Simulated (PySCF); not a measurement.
**Structure from NMR data**

An unknown has the formula C3H6O3. Its calculated NMR data are:

¹H NMR (500 MHz, computed): δ 3.62 (s, 6H).

¹³C{¹H} NMR (computed): δ 162.0 (C), 54.2 (CH3).

Method: σ from GIAO-PBE0/pcSseg-1, PBE0-D3(BJ)/def2-SVP structure, B3LYP/pcJ-1 coupling constants (without the spin–dipole term), in PySCF 2.14.0 with density-fitted response routines (no relativistic terms, isolated molecule, rapidly exchanging positions averaged, one conformer).

Shifts are taken against calculated references (same method and geometry level): ¹H (σref 31.27) and ¹³C (σref 184.41) vs TMS.

Choose the structure that fits.
A. COCC(=O)O
B. COC(=O)OC
C. C1OCOCO1

Answers

B. 

- Rings plus π bonds: 1 (no ring in the answer).
- 2 carbon signals for 3 carbons: some carbons are equivalent by symmetry or fast rotation.
- Carbon types of the structure: 1 × C, 2 × CH3, which accounts for all hydrogens.
- δC 162.0: carbonate carbon; it is a carbonyl in resonance with an O or N lone pair, the region of acids, esters and amides.
- δC 54.2: methyl carbon bonded to O; pulled downfield by the heteroatom.
- δH 3.62: hydrogen on a methyl carbon bonded to O; its carbon carries O, which withdraws density.

The others: C1OCOCO1 would give 1 carbon signal, not 2; COCC(=O)O would give 3 carbon signals, not 2.

Shifts are as computed. Against solution values, carbons near 30 ppm lie about +2 ppm off and those near 130 ppm about +5 ppm. Of 1211 compounds with measured shifts, 218 miss one by over three times the rms of a fit or turn the order of signals round; such compounds aren't used in these exercises.

Wall time of the runs with 12 atoms in the input: PBE0/pcSseg-1 NMR shielding (3 runs), 9.4 to 18 s each; B3LYP/pcJ-1 indirect spin-spin coupling, 20 s. They ran on one thread of Intel Xeon Platinum 8488C (where recorded). Each time covers all that its run computed. Some hosts were shared, so the times are rough.
